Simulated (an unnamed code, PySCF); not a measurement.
Constitutional and geometric isomers with formula C2H4O2. All species are isolated molecules in the gas phase. One relaxed conformer stands for each flexible species; it need not be the lowest. Strings in code marks are SMILES.

Quantity: electronic energy of isomers of C2H4O2 relative to `CC(=O)O` (O–C–O–H torsion 0°), in kJ/mol.

Level 1: frozen-core CCSD(T)/cc-pVTZ // PBE0-D3(BJ)/def2-TZVP (unnamed code)
Level 2: LC-ωPBE/cc-pVTZ // PBE0-D3(BJ)/def2-TZVP (unnamed code)
Level 3: PBE-D3(BJ)/def2-TZVP // PBE0-D3(BJ)/def2-TZVP (PySCF)
Level 4: HF/3-21G // PBE0-D3(BJ)/def2-TZVP (PySCF)

```csv
species,level 1,level 2,level 3,level 4
"`C=C(O)O` (O–C–O–H torsion -42°, O–C–O–H torsion -42°)",127.1,134.4,130.2,128.2
`COC=O` (C–O–C–O torsion 0°),68.9,74.1,67.9,54.0
```
